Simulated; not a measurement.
The input, for the program:

```yaml
crystal:
  periodic: [false, false, false]
  atoms:
    - {symbol: B, position_ang: [0.000000, 0.000000, -1.467200]}
    - {symbol: N, position_ang: [0.000000, 0.000000, -0.205200]}
    - {symbol: Ga, position_ang: [0.000000, 0.000000, 1.672400]}
basis:
  gaussian: {orbitals: cc-pVDZ}
total_charge: 1
magnetization: {spin_polarized: true, initial_magnetization: 0}
hamiltonian: {xc: {name: B2PLYP}}
correlation: {electrons: outside_noble_gas}
```

```sh
$ dft run in.yaml --threads 1 --pin off --events-out ev --progress --plain --max-ram 2393MiB
```

Log:

```
593 factors; integrals over basis functions are off by at most 1.2e-3 eV
mean field evaluation 1: about -54492.5104 eV, gradient 6.5e1 eV
mean field evaluation 2: about -54492.6723 eV, gradient 6.4e1 eV
mean field evaluation 4: about -54503.8068 eV, gradient 3.1e1 eV
mean field evaluation 8: about -54515.8434 eV, gradient 2.9e0 eV
mean field evaluation 16: about -54515.9629 eV, gradient 5.5e-3 eV
mean field evaluation 32: about -54516.9952 eV, gradient 1.9e0 eV
mean field evaluation 64: about -54517.1631 eV, gradient 2.9e-4 eV
mean field evaluation 96: about -54470.3460 eV, gradient 2.3e1 eV
mean field -54517.16311632 eV, -2003.4687914643 hartree, gradient 2.3e-6 eV, S^2 0.963007; 6 other end points of the search recorded, 0 dependent functions left out
16 core orbitals not correlated: weight in the atoms' cores, before any rotation towards them, 0.974 or more for the frozen orbitals, at most 0.023 for the correlated occupied ones
reference -54517.16325029 eV, -2003.4687963876 hartree; 5, 5 occupied and 34, 34 virtual orbitals, 593 factors
second order -8.29169378 eV of doubles, -0.00000000 eV of singles
Total energy: -54519.40200761 eV, -2003.5510692017 hartree
```

Ran on 1 thread of AMD EPYC 9R45, shared host: 3.5 s wall, 0.18 GiB peak host memory.
